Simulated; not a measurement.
We consider 1T (CdI2-type) ZrS₂, described by LDA (plane waves, PAW).

Task: What does this level give for the interlayer binding energy, layer repeat distance and gap between the layers?

Result: 
* **interlayer binding energy**: 13.3 meV/Å²
* **layer repeat distance**: 5.653 Å
* **gap between the layers**: 2.749 Å

Static lattice: no zero-point or thermal effects.
